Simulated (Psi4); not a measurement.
# r2SCAN/def2-SVPD run of BPH3F (SMILES FBP), part 2 of 2

Psi4 1.11. The steps go on from the part before.

## 3. The doublet anion

Contents of calc.py:

```python
import psi4

psi4.set_memory('1600 MB')
psi4.set_num_threads(1)
psi4.core.set_output_file('bfh3p.out', False)

geom = psi4.geometry("""
-1 2
F
B 1 1.315428
P 2 1.887724 1 119.30316
H 2 1.174175 1 116.71258 3 173.694
H 3 1.379609 2 98.22823 4 46.94983
H 3 1.380975 5 95.69736 2 -99.40953
units angstrom
symmetry c1
""")

psi4.set_options({
    'basis': 'def2-SVPD',
    'reference': 'uks',
    'puream': True,
    'e_convergence': 1e-09,
    'd_convergence': 1e-08,
    'scf_type': 'pk',
    'dft_radial_points': 99,
    'dft_spherical_points': 590,
    'maxiter': 200,
})

result, w = psi4.gradient('r2scan', return_wfn=True)
print('gradient / Eh bohr^-1')
print(result.np.round(6))
print(f'energy = {w.energy():.10f} Eh')
```

On the command line:

```console
python calc.py
```

bfh3p.out:

```text
gradient() will perform analytic gradient computation.

   => Loading Basis Set <=

    Name: DEF2-SVPD
    Role: ORBITAL
    Keyword: BASIS

         ---------------------------------------------------------
                                   SCF
                              UKS Reference
                        1 Threads,   1525 MiB Core
         ---------------------------------------------------------

  ==> Geometry <==

    Molecular point group: c1
    Full point group: C1

    Geometry (in Angstrom), charge = -1, multiplicity = 2:

       Center              X                  Y                   Z               Mass
    ------------   -----------------  -----------------  -----------------  -----------------
         F            0.026661420687     0.837239964435    -1.413122917665    18.998403162730
         B            0.026661420687     0.837239964435    -0.097694917665    11.009305360000
         P            0.026661420687    -0.808935177455     0.826214873603    30.973761998420
         H            0.141866356573     1.879752290843     0.430114520163     1.007825032230
         H           -0.854290214035    -0.470542853820     1.832562649208     1.007825032230
         H           -0.900805212772    -1.476569500047     0.050868495690     1.007825032230

  Running in c1 symmetry.

  Rotational constants: A =      1.44175  B =      0.16610  C =      0.15306 [cm^-1]
  Rotational constants: A =  43222.46145  B =   4979.49136  C =   4588.53010 [MHz]
  Nuclear repulsion =   89.428122186858403

  Charge       = -1
  Multiplicity = 2
  Electrons    = 33
  Nalpha       = 17
  Nbeta        = 16

  ==> Algorithm <==

  SCF Algorithm Type is PK.
  DIIS enabled.
  MOM disabled.
  Fractional occupation disabled.
  Guess Type is SAD.
  Energy threshold   = 1.00e-09
  Density threshold  = 1.00e-08
  Integral threshold = 1.00e-12

  ==> Primary Basis <==

  Basis Set: DEF2-SVPD
    Blend: DEF2-SVPD
    Number of shells: 39
    Number of basis functions: 91
    Number of Cartesian functions: 97
    Spherical Harmonics?: true
    Max angular momentum: 2

  ==> DFT Potential <==

   => LibXC <=

    Version 7.1.2

   => Composite Functional: R2SCAN <=

    r2SCAN Meta-GGA XC Functional  (0.1021/acs.jpclett.0c02405)

    Deriv               =              1
    GGA                 =           TRUE
    Meta                =           TRUE

    Exchange Hybrid     =          FALSE
    MP2 Hybrid          =          FALSE

   => Exchange Functionals <=

    1.0000   XC_MGGA_X_R2SCAN

   => Correlation Functionals <=

    1.0000   XC_MGGA_C_R2SCAN

   => LibXC Density Thresholds  <==

    XC_MGGA_C_R2SCAN:  1.00E-15
    XC_MGGA_X_R2SCAN:  1.00E-11

   => Molecular Quadrature <=

    Radial Scheme          =       TREUTLER
    Pruning Scheme         =           NONE
    Nuclear Scheme         =       TREUTLER

    Blocking Scheme        =         OCTREE
    BS radius alpha        =              1
    Pruning alpha          =              1
    Radial Points          =             99
    Spherical Points       =            590
    Total Points           =         337715
    Total Blocks           =           2457
    Max Points             =            256
    Max Functions          =             90
    Weights Tolerance      =       1.00E-15

  ==> Integral Setup <==

  Using in-core PK algorithm.
   Calculation information:
      Number of atoms:                   6
      Number of AO shells:              39
      Number of primitives:             67
      Number of atomic orbitals:        97
      Number of basis functions:        91

      Integral cutoff                 1.00e-12
      Number of threads:                 1

  Performing in-core PK
  Using 17526782 doubles for integral storage.
  We computed 297631 shell quartets total.
  Whereas there are 304590 unique shell quartets.

  ==> DiskJK: Disk-Based J/K Matrices <==

    J tasked:                  Yes
    K tasked:                   No
    wK tasked:                  No
    Memory [MiB]:              523
    Schwarz Cutoff:          1E-12

  Cached 25.0% of DFT collocation blocks in 0.486 [GiB].

  Minimum eigenvalue in the overlap matrix is 5.2439285974E-04.
  Reciprocal condition number of the overlap matrix is 7.0191302030E-05.
    Using symmetric orthogonalization.

  ==> Pre-Iterations <==

  SCF Guess: Superposition of Atomic Densities via on-the-fly atomic UHF (no occupation information).

   -------------------------
    Irrep   Nso     Nmo
   -------------------------
     A         91      91
   -------------------------
    Total      91      91
   -------------------------

  ==> Iterations <==

                        Total Energy        Delta E     RMS |[F,P]|

   @UKS iter SAD:  -467.23449854946773   -4.67234e+02   0.00000e+00
   @UKS iter   1:  -467.32567200427860   -9.11735e-02   6.80174e-03 DIIS/ADIIS
   @UKS iter   2:  -466.90022286417673    4.25449e-01   1.15676e-02 DIIS/ADIIS
   @UKS iter   3:  -467.56591618744579   -6.65693e-01   1.48044e-03 DIIS/ADIIS
   @UKS iter   4:  -467.57273210416525   -6.81592e-03   8.04527e-04 DIIS/ADIIS
   @UKS iter   5:  -467.57519510983070   -2.46301e-03   2.51252e-04 DIIS/ADIIS
   @UKS iter   6:  -467.57554284571228   -3.47736e-04   6.41369e-05 DIIS
   @UKS iter   7:  -467.57556847021721   -2.56245e-05   2.23628e-05 DIIS
   @UKS iter   8:  -467.57557162562017   -3.15540e-06   6.37574e-06 DIIS
   @UKS iter   9:  -467.57557197507060   -3.49450e-07   2.88364e-06 DIIS
   @UKS iter  10:  -467.57557205883859   -8.37680e-08   1.00411e-06 DIIS
   @UKS iter  11:  -467.57557207374089   -1.49023e-08   2.30230e-07 DIIS
   @UKS iter  12:  -467.57557207533205   -1.59116e-09   1.29789e-07 DIIS
   @UKS iter  13:  -467.57557207576502   -4.32976e-10   7.20486e-08 DIIS
   @UKS iter  14:  -467.57557207587757   -1.12550e-10   2.06345e-08 DIIS
   @UKS iter  15:  -467.57557207589093   -1.33582e-11   1.13384e-08 DIIS
   @UKS iter  16:  -467.57557207589252   -1.59162e-12   7.20964e-09 DIIS
  Energy and wave function converged.

  ==> Post-Iterations <==

   Electrons on quadrature grid:
      Nalpha   =   17.0000004487 ; deviation = 4.487e-07
      Nbeta    =   15.9999999412 ; deviation = -5.879e-08
      Ntotal   =   33.0000003899 ; deviation = 3.899e-07

   @Spin Contamination Metric:   7.961680057E-03
   @S^2 Expected:                7.500000000E-01
   @S^2 Observed:                7.579616801E-01
   @S   Expected:                5.000000000E-01
   @S   Observed:                5.000000000E-01

    Orbital Energies [Eh]
    ---------------------

    Alpha Occupied:

       1A    -76.525511     2A    -24.271663     3A     -6.417035
       4A     -6.252919     5A     -4.402662     6A     -4.400387
       7A     -4.395916     8A     -0.927296     9A     -0.405695
      10A     -0.285794    11A     -0.212898    12A     -0.201235
      13A     -0.174487    14A     -0.156823    15A     -0.077853
      16A     -0.030267    17A      0.126561

    Alpha Virtual:

      18A      0.174966    19A      0.198547    20A      0.218779
      21A      0.231902    22A      0.257107    23A      0.275612
      24A      0.292750    25A      0.299881    26A      0.303856
      27A      0.335321    28A      0.340055    29A      0.346795
      30A      0.361221    31A      0.388287    32A      0.407890
      33A      0.433846    34A      0.454162    35A      0.479034
      36A      0.482229    37A      0.487109    38A      0.497769
      39A      0.511806    40A      0.522034    41A      0.546716
      42A      0.564512    43A      0.572580    44A      0.586244
      45A      0.614068    46A      0.637928    47A      0.664252
      48A      0.683375    49A      0.714932    50A      0.776177
      51A      0.788718    52A      0.863775    53A      0.878060
      54A      0.896804    55A      0.907009    56A      0.913289
      57A      0.937790    58A      0.951143    59A      0.983543
      60A      1.033145    61A      1.071274    62A      1.169371
      63A      1.174807    64A      1.203151    65A      1.234265
      66A      1.274842    67A      1.324723    68A      1.390849
      69A      1.462853    70A      1.514221    71A      1.678937
      72A      1.751710    73A      1.777657    74A      1.823220
      75A      1.841420    76A      1.917663    77A      1.996484
      78A      2.042977    79A      2.078047    80A      2.087522
      81A      2.221274    82A      2.275163    83A      2.444369
      84A      2.507517    85A      2.586800    86A      2.979196
      87A      3.555698    88A      3.577845    89A      3.641184
      90A      3.752624    91A      4.109099

    Beta Occupied:

       1A    -76.525680     2A    -24.268240     3A     -6.408445
       4A     -6.252969     5A     -4.402774     6A     -4.400677
       7A     -4.395967     8A     -0.922308     9A     -0.402483
      10A     -0.276882    11A     -0.209031    12A     -0.184202
      13A     -0.165834    14A     -0.147381    15A     -0.072270
      16A     -0.020736

    Beta Virtual:

      17A      0.182944    18A      0.199952    19A      0.213492
      20A      0.231492    21A      0.246187    22A      0.268487
      23A      0.285514    24A      0.306991    25A      0.315358
      26A      0.320322    27A      0.345848    28A      0.350766
      29A      0.362492    30A      0.374953    31A      0.416587
      32A      0.424815    33A      0.450741    34A      0.473272
      35A      0.489689    36A      0.491071    37A      0.502748
      38A      0.510785    39A      0.527400    40A      0.534826
      41A      0.575077    42A      0.581627    43A      0.589436
      44A      0.598842    45A      0.624855    46A      0.645739
      47A      0.681516    48A      0.709476    49A      0.729034
      50A      0.793772    51A      0.803301    52A      0.874494
      53A      0.885502    54A      0.907054    55A      0.916303
      56A      0.919500    57A      0.947078    58A      0.958120
      59A      0.991191    60A      1.047227    61A      1.077816
      62A      1.179759    63A      1.181015    64A      1.212615
      65A      1.242401    66A      1.281891    67A      1.341813
      68A      1.400856    69A      1.478456    70A      1.540903
      71A      1.693164    72A      1.772195    73A      1.780704
      74A      1.836032    75A      1.863974    76A      1.923864
      77A      2.004667    78A      2.051014    79A      2.089035
      80A      2.097964    81A      2.214436    82A      2.270965
      83A      2.439366    84A      2.515743    85A      2.594532
      86A      2.953834    87A      3.567657    88A      3.589139
      89A      3.658648    90A      3.756578    91A      4.118719

    Final Occupation by Irrep:
              A
    DOCC [    16 ]
    SOCC [     1 ]
    NA   [    17 ]
    NB   [    16 ]

  @UKS Final Energy:  -467.57557207589252

   => Energetics <=

    Nuclear Repulsion Energy =             89.4281221868584026
    One-Electron Energy =                -830.9212393244235955
    Two-Electron Energy =                 312.9727239069341636
    DFT Exchange-Correlation Energy =     -39.0551788452615227
    Empirical Dispersion Energy =           0.0000000000000000
    VV10 Nonlocal Energy =                  0.0000000000000000
    Total Energy =                       -467.5755720758925236

  UHF NO Occupations:
  HONO-2 :   15  A 1.9990300
  HONO-1 :   16  A 1.9975520
  HONO-0 :   17  A 1.0000000
  LUNO+0 :   18  A 0.0024480
  LUNO+1 :   19  A 0.0009700
  LUNO+2 :   20  A 0.0002666
  LUNO+3 :   21  A 0.0001319

Computation Completed

Properties will be evaluated at   0.000000,   0.000000,   0.000000 [a0]

Properties computed using the SCF density matrix

 Multipole Moments:

 ------------------------------------------------------------------------------------
     Multipole            Electronic (a.u.)      Nuclear  (a.u.)        Total (a.u.)
 ------------------------------------------------------------------------------------

 L = 1.  Multiply by 2.5417464519 to convert [e a0] to [Debye]
 Dipole X            :          1.3182557           -1.5874604           -0.2692047
 Dipole Y            :          0.4075416           -0.9071219           -0.4995803
 Dipole Z            :         -3.1605856            2.8349443           -0.3256413
 Magnitude           :                                                    0.6542888

 ------------------------------------------------------------------------------------

	total time  =         45 seconds =       0.75 minutes

         ------------------------------------------------------------
                                   SCF GRAD
         ------------------------------------------------------------

  ==> Geometry <==

    Molecular point group: c1
    Full point group: C1

    Geometry (in Angstrom), charge = -1, multiplicity = 2:

       Center              X                  Y                   Z               Mass
    ------------   -----------------  -----------------  -----------------  -----------------
         F            0.026661420687     0.837239964435    -1.413122917665    18.998403162730
         B            0.026661420687     0.837239964435    -0.097694917665    11.009305360000
         P            0.026661420687    -0.808935177455     0.826214873603    30.973761998420
         H            0.141866356573     1.879752290843     0.430114520163     1.007825032230
         H           -0.854290214035    -0.470542853820     1.832562649208     1.007825032230
         H           -0.900805212772    -1.476569500047     0.050868495690     1.007825032230

  Nuclear repulsion =   89.428122186858403

  ==> Basis Set <==

  Basis Set: DEF2-SVPD
    Blend: DEF2-SVPD
    Number of shells: 39
    Number of basis functions: 91
    Number of Cartesian functions: 97
    Spherical Harmonics?: true
    Max angular momentum: 2

  ==> DirectJKGrad: Integral-Direct SCF Gradients <==

    Gradient:                    1
    J tasked:                  Yes
    K tasked:                   No
    wK tasked:                  No
    Integrals threads:           1
    Schwarz Cutoff:          1E-12

  ==> DFT Potential <==

   => LibXC <=

    Version 7.1.2

   => Composite Functional: R2SCAN <=

    r2SCAN Meta-GGA XC Functional  (0.1021/acs.jpclett.0c02405)

    Deriv               =              1
    GGA                 =           TRUE
    Meta                =           TRUE

    Exchange Hybrid     =          FALSE
    MP2 Hybrid          =          FALSE

   => Exchange Functionals <=

    1.0000   XC_MGGA_X_R2SCAN

   => Correlation Functionals <=

    1.0000   XC_MGGA_C_R2SCAN

   => LibXC Density Thresholds  <==

    XC_MGGA_C_R2SCAN:  1.00E-15
    XC_MGGA_X_R2SCAN:  1.00E-11

   => Molecular Quadrature <=

    Radial Scheme          =       TREUTLER
    Pruning Scheme         =           NONE
    Nuclear Scheme         =       TREUTLER

    Blocking Scheme        =         OCTREE
    BS radius alpha        =              1
    Pruning alpha          =              1
    Radial Points          =             99
    Spherical Points       =            590
    Total Points           =         337715
    Total Blocks           =           2457
    Max Points             =            256
    Max Functions          =             90
    Weights Tolerance      =       1.00E-15

  -Total Gradient:
     Atom            X                  Y                   Z
    ------   -----------------  -----------------  -----------------
       1       -0.002571973324     0.005269276876     0.081355506410
       2        0.002994224659    -0.006352409062    -0.055893040740
       3       -0.038907204526     0.007800187148    -0.004030491368
       4       -0.002021667491    -0.019778451990    -0.014998361097
       5        0.017226867442    -0.003607895189    -0.020161815678
       6        0.023252418504     0.016670681199     0.013863443678

	total time  =          5 seconds =       0.08 minutes
```

On the terminal:

```text
gradient / Eh bohr^-1
[[-0.002572  0.005269  0.081356]
 [ 0.002994 -0.006352 -0.055893]
 [-0.038907  0.0078   -0.00403 ]
 [-0.002022 -0.019778 -0.014998]
 [ 0.017227 -0.003608 -0.020162]
 [ 0.023252  0.016671  0.013863]]
energy = -467.5755720759 Eh
```

It took 51 s on 1 thread of Intel Xeon Platinum 8488C (Sapphire Rapids), shared host; peak memory 0.85 GiB.

## 4. Summary of results

This closing draws on all 2 parts.

At r2SCAN/def2-SVPD:

| quantity | value |
| --- | --- |
| singlet BPH3F: total energy | -467.60172 Eh |
| singlet BPH3F: dipole moment | 1.01 D |
| singlet BPH3F: HOMO energy | -6.82 eV |
| singlet BPH3F: LUMO energy | -1.82 eV |
| singlet BPH3F: HOMO–LUMO gap | 5.00 eV |
| singlet BPH3F: largest force on an atom | 1.135 eV/Å |
| doublet anion: total energy | -467.57557 Eh |
| doublet anion: HOMO energy (highest over α and β) | 3.44 eV |
| doublet anion: LUMO energy (lowest over α and β) | 4.76 eV |
| doublet anion: ⟨S²⟩ | 0.758 |
| doublet anion: largest force on an atom | 4.194 eV/Å |
| vertical electron affinity (to the doublet anion) | -0.711 eV |

What this shows: The anion lies 0.71 eV (68.6 kJ/mol) above the neutral: the electron isn't bound at this level, and such a value depends on the basis. The largest force (singlet BPH3F) is 1.14 eV/Å: the shape isn't a stationary point for this species at this level. The HOMO (doublet anion) lies at positive energy, 3.44 eV, as semi-local functionals often give for anions; only total energies tell whether the electron is bound.
